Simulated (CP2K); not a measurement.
# C2H2F2 (1,2-difluoroethene): AM1

Aim: the vertical singlet–triplet gap of C2H2F2 (1,2-difluoroethene) at AM1, from 2 runs. 

The results are computed with CP2K 2026.2.

3 further runs of the same task are left out: 1 that didn't finish, 2 set aside as unsound or not needed.

**1. The system as given**

C2H2F2: 6 atoms, total charge 0, spin state singlet. SMILES: `F/C=C/F`. The coordinates come from a GFN2-xTB relaxation.

Bond lengths: F1–C2 1.335 Å, C2–C3 1.320 Å, C3–F4 1.335 Å, C2–H5 1.079 Å, C3–H6 1.079 Å. Angles: F1–C2–C3 120.7°, C2–C3–F4 120.6°, F1–C2–H5 113.7°, C3–C2–H5 125.7°, C2–C3–H6 125.8°, F4–C3–H6 113.7°.

**2. A single-point energy at AM1**

molecule.inp

```
&GLOBAL
  PROJECT molecule
  RUN_TYPE ENERGY
  PRINT_LEVEL MEDIUM
&END GLOBAL

&FORCE_EVAL
  METHOD QS
  &DFT
    &QS
      METHOD AM1
      EPS_DEFAULT 1.0E-10
      &SE
        &COULOMB
          CUTOFF [angstrom] 50
          RC_RANGE [angstrom] 0
        &END COULOMB
        &EXCHANGE
          CUTOFF [angstrom] 50
          RC_RANGE [angstrom] 0
        &END EXCHANGE
      &END SE
    &END QS
    &POISSON
      PERIODIC NONE
      POISSON_SOLVER ANALYTIC
    &END POISSON
    &SCF
      SCF_GUESS ATOMIC
      EPS_SCF 1.0E-06
      MAX_SCF 80
      &DIAGONALIZATION
        ALGORITHM STANDARD
      &END DIAGONALIZATION
      &MIXING
        METHOD DIRECT_P_MIXING
        ALPHA 0.4
      &END MIXING
    &END SCF
    &PRINT
      &MOMENTS
        PERIODIC F
        REFERENCE COM
        MAX_MOMENT 1
      &END MOMENTS
      &MO ON
        ENERGIES T
        OCCUPATION_NUMBERS T
        NDIGITS 6
        &EACH
          QS_SCF 0
        &END EACH
        ADD_LAST NUMERIC
      &END MO
      &HIRSHFELD OFF
      &END HIRSHFELD
    &END PRINT
  &END DFT
  &SUBSYS
    &CELL
      ABC 14 12.2 14.9
      PERIODIC NONE
    &END CELL
    &COORD
      F     -1.017590    -0.015390    -1.442920
      C      0.060300     0.029880    -0.656450
      C     -0.061330    -0.030130     0.656450
      F      1.018380     0.015570     1.440960
      H      0.989470     0.117060    -1.198930
      H     -0.989230    -0.116990     1.200890
    &END COORD
    &TOPOLOGY
      &CENTER_COORDINATES
      &END CENTER_COORDINATES
    &END TOPOLOGY
  &END SUBSYS
&END FORCE_EVAL
```

The run is started by

```
$ OMP_NUM_THREADS=1 cp2k.psmp -i molecule.inp -o molecule.out
```

The log of the run:

```text
CP2K| version string:                                       CP2K version 2026.2
[...]
 GLOBAL| Method name                                                        CP2K
[...]
 GLOBAL| Run type                                                         ENERGY
[...]
                             - Atoms:                                          6
[...]
                             - Spherical basis functions:                     18
[...]
 Number of electrons:                                                         24
[...]
     1 P_Mix/Diag. 0.40E+00    0.0     0.95268967       -41.0930632635 -4.11E+01
[...]
    15 DIIS/Diag.  0.42E-06    0.0     0.00000088       -46.0641924602 -2.46E-11
  *** SCF run converged in    15 steps ***
  Core-core repulsion energy [eV]:                           1448.98125617120149
  Core Hamiltonian energy [eV]:                             -2065.19345108389143
  Two-electron integral energy [eV]:                        -1274.51645633008047
  Electronic energy [eV]:                                   -2702.45167924893121
  Total energy [eV]:                                        -1253.47042307772995
  Atomic reference energy [eV]:                              1249.98359886118396
  Heat of formation [kcal/mol]:                               -80.40808299780421
[...]
 SE_DIPOLE| Moment [Debye]          0.00204098       0.00002693      -0.00114052
 SE_DIPOLE| Derivative [a.u.]       0.00000000       0.00000000       0.00000000
 ENERGY| Total FORCE_EVAL ( QS ) energy [hartree]            -46.064192460234601
[...]
```

It took 0.94 s on 1 thread of Intel Xeon 6975P-C (Granite Rapids), shared host; peak memory 0.18 GiB.

**3. The triplet**

qs.inp

```
&GLOBAL
   PROJECT_NAME qs
   RUN_TYPE ENERGY
   PRINT_LEVEL MEDIUM
&END GLOBAL
&FORCE_EVAL
   METHOD Quickstep
   &DFT
      CHARGE 0
      MULTIPLICITY 3
      LSD T
      &QS
         METHOD AM1
         EPS_DEFAULT 1.0E-10
         &SE
            &COULOMB
               CUTOFF [angstrom] 50
               RC_RANGE [angstrom] 0
            &END COULOMB
            &EXCHANGE
               CUTOFF [angstrom] 50
               RC_RANGE [angstrom] 0
            &END EXCHANGE
         &END SE
      &END QS
      &POISSON
         PERIODIC NONE
         POISSON_SOLVER ANALYTIC
      &END POISSON
      &SCF
         SCF_GUESS ATOMIC
         EPS_SCF 1.0E-06
         MAX_SCF 150
         &DIAGONALIZATION
            ALGORITHM STANDARD
         &END DIAGONALIZATION
         &MIXING
            METHOD DIRECT_P_MIXING
            ALPHA 0.4
         &END MIXING
      &END SCF
      &PRINT
         &MOMENTS
            PERIODIC F
            REFERENCE COM
            MAX_MOMENT 1
         &END MOMENTS
         &MO ON
            ENERGIES T
            OCCUPATION_NUMBERS T
            NDIGITS 6
            &EACH
               QS_SCF 0
            &END EACH
            ADD_LAST NUMERIC
         &END MO
         &HIRSHFELD OFF
         &END HIRSHFELD
      &END PRINT
   &END DFT
   &SUBSYS
      &CELL
         ABC [angstrom] 14 12.2 14.9
         PERIODIC NONE
      &END CELL
      &COORD
         F     -1.017590    -0.015390    -1.442920
         C      0.060300     0.029880    -0.656450
         C     -0.061330    -0.030130     0.656450
         F      1.018380     0.015570     1.440960
         H      0.989470     0.117060    -1.198930
         H     -0.989230    -0.116990     1.200890
      &END COORD
      &TOPOLOGY
         &CENTER_COORDINATES
         &END CENTER_COORDINATES
      &END TOPOLOGY
   &END SUBSYS
&END FORCE_EVAL
```

The run is started by

```
$ OMP_NUM_THREADS=1 cp2k.psmp qs.inp > qs.out
```

The log of the run:

```text
CP2K| version string:                                       CP2K version 2026.2
[...]
 GLOBAL| Method name                                                        CP2K
[...]
 GLOBAL| Run type                                                         ENERGY
[...]
                             - Atoms:                                          6
[...]
                             - Spherical basis functions:                     18
[...]
 Number of electrons:                                                         13
[...]
     1 P_Mix/Diag. 0.40E+00    0.0     0.47696461       -41.0930632635 -4.11E+01
[...]
    30 DIIS/Diag.  0.25E-05    0.0     0.00000059       -45.9052410667 -1.05E-09
  *** SCF run converged in    30 steps ***
  Core-core repulsion energy [eV]:                           1448.98125617120149
  Core Hamiltonian energy [eV]:                             -2060.49040237344707
  Two-electron integral energy [eV]:                        -1275.27197898364602
  Electronic energy [eV]:                                   -2698.12639186526985
  Total energy [eV]:                                        -1249.14513569406859
  Atomic reference energy [eV]:                              1249.98359886118396
  Heat of formation [kcal/mol]:                                19.33542150248718
[...]
 SE_DIPOLE| Moment [Debye]          0.00046411       0.00056169      -0.00083999
 SE_DIPOLE| Derivative [a.u.]       0.00000000       0.00000000       0.00000000
 ENERGY| Total FORCE_EVAL ( QS ) energy [hartree]            -45.905241066712613
[...]
```

Run time: 0.88 s. Hardware: 1 thread of Intel Xeon 6975P-C (Granite Rapids), shared host; peak memory 0.18 GiB.

**4. Summary of results**

At AM1:

| quantity | value |
| --- | --- |
| singlet: total energy | -46.06419 Eh |
| singlet: dipole moment | 0.00 D |
| singlet: HOMO energy | -10.15 eV |
| singlet: heat of formation | -80.4 kcal/mol |
| triplet: total energy | -45.90524 Eh |
| triplet: dipole moment | 0.00 D |
| triplet: HOMO energy (highest over α and β) | -6.05 eV |
| triplet: heat of formation | 19.3 kcal/mol |
| vertical energy of the triplet above the singlet | 4.325 eV |

In words: At this shape the triplet lies 4.33 eV (100 kcal/mol) above the singlet.
